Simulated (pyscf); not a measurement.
Single points on ωB97X-D3(BJ)/def2-SVP structures (PySCF, gas phase).

Problem. For the elementary gas-phase step H₂N–SiH(F)–F + H₂ → H₂N–SiH₂–F + HF (singlet surface; F–Si, H–H broken, H–Si, F–H formed), what barrier and reaction energy does ωB97M-D3(BJ)/def2-TZVP give, measured from the separated reactants?

Solution. ΔE‡ = 227.9 kJ/mol, ΔE = +139.0 kJ/mol. Zero-point energy shifts the barrier by +15.6 kJ/mol. It is a four-centre exchange, with an imaginary mode of 1021i cm⁻¹. On the product side the descent ends in a bound adduct (not fully relaxed), 34.7 kJ/mol under the separated species and 125.6 kJ/mol under the saddle at ωB97X-D3(BJ)/def2-TZVP. The same reactants have a lower exit, to F–SiH₂–F + NH₃ (barrier +199.1 kJ/mol at ωB97M-D3(BJ)/def2-TZVP, against +227.9 kJ/mol here). One saddle was located; it need not be the lowest between these sides.
